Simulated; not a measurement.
The input, for the program:

```yaml
crystal:
  periodic: [false, false, false]
  atoms:
    - {symbol: C, position_ang: [0.000000, 0.562501, 2.898860]}
    - {symbol: Ga, position_ang: [0.000000, -0.184109, 1.073946]}
    - {symbol: Ga, position_ang: [0.000000, 0.068259, -1.569961]}
    - {symbol: H, position_ang: [0.000000, 1.310927, -0.231782]}
basis:
  gaussian: {orbitals: STO-3G}
magnetization: {spin_polarized: false, initial_magnetization: 5}
correlation: {active_space: {window: {electrons: 2, orbitals: 200}}}
```

```sh
$ dft run in.yaml --threads 1 --pin off --events-out ev --progress --plain --max-ram 2393MiB
```

(1) One thing in this input was set wrong on purpose, beside settings that are merely unusual. What is the gravest fault, and what does the program do?

## Answers

(1) Impossible active window. How the run ends: stopped by an error.
```
427 factors; integrals over basis functions are off by at most 6.3e-5 eV
mean field evaluation 1: about -104473.2590 eV, gradient 2.6e1 eV
mean field evaluation 2: about -104473.2826 eV, gradient 2.6e1 eV
mean field evaluation 4: about -104478.7587 eV, gradient 1.2e1 eV
mean field evaluation 8: about -104477.9910 eV, gradient 1.0e1 eV
mean field evaluation 16: about -104481.8618 eV, gradient 3.7e-1 eV
mean field evaluation 32: about -104483.0756 eV, gradient 1.7e-2 eV
mean field evaluation 64: about -104483.9650 eV, gradient 8.0e-3 eV
mean field evaluation 96: about -104483.9811 eV, gradient 4.3e-3 eV
mean field evaluation 128: about -104483.9553 eV, gradient 2.7e-1 eV
mean field evaluation 160: about -104480.7841 eV, gradient 8.7e0 eV
mean field evaluation 192: about -104483.9295 eV, gradient 2.1e-2 eV
mean field evaluation 224: about -104480.7473 eV, gradient 6.5e0 eV
mean field -104483.98106288 eV, -3839.7154822748 hartree, gradient 1.7e-6 eV, S^2 8.750000; 17 other end points of the search recorded, 0 dependent functions left out
reference -104483.98106288 eV, -3839.7154822748 hartree; 37, 32 occupied and 5, 10 virtual orbitals, 427 factors
Error: 2 electrons in 200 orbitals form no window around the highest filled level of the reference
```

The run behind this (4 atoms in its input) lasted 16 s of wall time on one thread of Arm Neoverse V1. The host was shared, and the program was a development build.
